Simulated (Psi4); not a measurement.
**CCSD(T)/aug-cc-pVTZ run of NO+ (nitrosonium)**

What is the vertical singlet–triplet gap of NO+ (nitrosonium) at CCSD(T)/aug-cc-pVTZ? 

Program for the calculation: Psi4 1.11.

2 further runs of the same task are left out: 1 that didn't finish, 1 set aside as unsound or not needed.

## 1. Starting point

The species is NO+ (2 atoms), meant as a singlet with charge +1. As SMILES, `N#[O+]`. The bond length is the measured one.

Bond lengths: N1–O2 1.063 Å.

## 2. The energy at CCSD(T)/aug-cc-pVTZ

Contents of input.inp:

```
memory 1.6 GB

molecule m {
  1 1
  N
  O 1 1.06322
  units angstrom
  symmetry c1
}

set globals {
  basis aug-cc-pVTZ
  reference rhf
  puream true
  e_convergence 1e-09
  d_convergence 1e-08
  scf_type pk
  num_frozen_docc 2
}

E, wfn = energy("ccsd(t)", return_wfn=True)
```

Command:

```
$ psi4 input.inp input.out -n 1
```

input.out:

```text
[...]
  Running in c1 symmetry.
[...]
  Nuclear repulsion =   27.871864522413055
[...]
  Multiplicity = 1
[...]
  Nalpha       = 7
  Nbeta        = 7
[...]
    Number of basis functions: 92
[...]
   @RHF iter   1:  -128.90478002594978   -1.21483e-01   3.84866e-03 DIIS/ADIIS
[...]
   @RHF iter   9:  -128.96624568420489   -2.89049e-11   3.11263e-09 DIIS
[...]
    Orbital Energies [Eh]
    ---------------------
    Doubly Occupied:
       1A    -21.208419     2A    -16.235966     3A     -2.152769
       4A     -1.349319     5A     -1.149491     6A     -1.149491
       7A     -1.139008
[...]
  @RHF Final Energy:  -128.96624568420489
   => Energetics <=
    Nuclear Repulsion Energy =             27.8718645224130555
    One-Electron Energy =                -224.9072959132487881
    Two-Electron Energy =                  68.0691857066308330
    Total Energy =                       -128.9662456842048925
[...]
 Multipole Moments:
 ------------------------------------------------------------------------------------
     Multipole            Electronic (a.u.)      Nuclear  (a.u.)        Total (a.u.)
 ------------------------------------------------------------------------------------
 L = 1.  Multiply by 2.5417464519 to convert [e a0] to [Debye]
 Dipole X            :          0.0000000            0.0000000            0.0000000
 Dipole Y            :         -0.0000000            0.0000000           -0.0000000
 Dipole Z            :         -0.2570034            0.0040314           -0.2529721
 Magnitude           :                                                    0.2529721
[...]
      * MP2 total energy                      = -129.376394728211807
[...]
      * CCSD total energy                     = -129.369054277707392
[...]
      * CCSD(T) total energy                  = -129.389140645860834
[...]
```

Wall time 17 s (1 thread of AMD EPYC 9B14 (Zen 4), shared host); peak memory 1 GiB.

## 3. The triplet

Contents of run.py:

```python
import numpy as np
from ase.calculators.psi4 import Psi4
from ase import Atoms

atoms = Atoms(['N', 'O'], positions=[
    [0.000000, 0.000000, 0.000000],
    [0.000000, 0.000000, 1.063220],
])
calc = Psi4(atoms=atoms, method='ccsd(t)', basis='aug-cc-pVTZ', memory='1600MB', num_threads=1, charge=1, multiplicity=3, label='calc', reference='uhf')
calc.psi4.set_options({'puream': True, 'e_convergence': 1e-09, 'd_convergence': 1e-08, 'scf_type': 'pk', 'num_frozen_docc': 2, 'maxiter': 100})
atoms.calc = calc

print(f'energy: {atoms.get_potential_energy():.6f} eV')
```

Command:

```
$ python run.py
```

calc.dat:

```text
[...]
  Running in c1 symmetry.
[...]
  Nuclear repulsion =   27.871864522413048
[...]
  Multiplicity = 3
[...]
  Nalpha       = 8
  Nbeta        = 6
[...]
    Number of basis functions: 92
[...]
   @UHF iter   1:  -128.59750891336890    1.85789e-01   4.74777e-03 ADIIS/DIIS
[...]
   @UHF iter  17:  -128.72383793714567   -4.54463e-11   4.38403e-09 DIIS
[...]
   @S^2 Observed:                2.231426087E+00
[...]
    Orbital Energies [Eh]
    ---------------------
    Alpha Occupied:
       1A    -21.134020     2A    -16.248177     3A     -2.125470
       4A     -1.463636     5A     -1.271760     6A     -1.210139
       7A     -1.137007     8A     -0.846720
    Alpha Virtual:
       9A     -0.275796    10A     -0.118414    11A     -0.083325
      12A     -0.077996    13A     -0.076641    14A     -0.004889
      15A      0.012630    16A      0.020797    17A      0.105480
      18A      0.150949    19A      0.151343    20A      0.226326
      21A      0.280413    22A      0.289696    23A      0.345903
      24A      0.348169    25A      0.354079    26A      0.410317
[...]
  @UHF Final Energy:  -128.72383793714567
   => Energetics <=
    Nuclear Repulsion Energy =             27.8718645224130483
    One-Electron Energy =                -224.9848869494826999
    Two-Electron Energy =                  68.3891844899240056
    Total Energy =                       -128.7238379371456745
  UHF NO Occupations:
  HONO-2 :    6  A 1.8824881
  HONO-1 :    7  A 1.0000000
[...]
 Multipole Moments:
 ------------------------------------------------------------------------------------
     Multipole            Electronic (a.u.)      Nuclear  (a.u.)        Total (a.u.)
 ------------------------------------------------------------------------------------
 L = 1.  Multiply by 2.5417464519 to convert [e a0] to [Debye]
 Dipole X            :          0.0000000            0.0000000            0.0000000
 Dipole Y            :          0.0000000            0.0000000            0.0000000
 Dipole Z            :         -0.8563295            0.0040314           -0.8522981
 Magnitude           :                                                    0.8522981
[...]
      * MP2 total energy                      = -129.047528256176406
[...]
      * CCSD total energy                     = -129.079317401568289
[...]
      * CCSD(T) total energy                     = -129.095337820181754
```

On the terminal:

```text
energy: -3512.863071 eV
```

Run time: 55 s. Hardware: 1 thread of AMD EPYC 9B14 (Zen 4), shared host; peak memory 1.1 GiB.

## 4. Summary of results

At CCSD(T)/aug-cc-pVTZ, 2 core orbitals frozen:

```
                                                           quantity          value
                                              singlet: total energy  -129.38914 Eh
                       singlet: HOMO energy (Hartree–Fock orbitals)      -30.99 eV
                       singlet: LUMO energy (Hartree–Fock orbitals)       -7.60 eV
                     singlet: HOMO–LUMO gap (Hartree–Fock orbitals)       23.39 eV
               singlet: correlation energy (2 core orbitals frozen)     -422.9 mEh
                                            singlet: (T) correction     -20.09 mEh
                                             singlet: T1 diagnostic          0.017
                                              triplet: total energy  -129.09534 Eh
triplet: HOMO energy (Hartree–Fock orbitals) (highest over α and β)      -23.04 eV
 triplet: LUMO energy (Hartree–Fock orbitals) (lowest over α and β)      -13.11 eV
               triplet: correlation energy (2 core orbitals frozen)     -371.5 mEh
                                            triplet: (T) correction     -16.02 mEh
                         triplet: ⟨S²⟩ of the reference determinant          2.231
                                             triplet: T1 diagnostic          0.090
                   vertical energy of the triplet above the singlet       7.995 eV
```

What this shows: At this shape the triplet lies 7.99 eV (184 kcal/mol) above the singlet. The triples (singlet) make up 4.7 % of the correlation energy. ⟨S²⟩ (triplet) is 2.23 where a pure triplet has 2.00: the reference is spin-contaminated. The T1 diagnostic (triplet) of 0.090 is above the customary mark for such species, so a single reference may not serve. The triples (triplet) make up 4.3 % of the correlation energy.
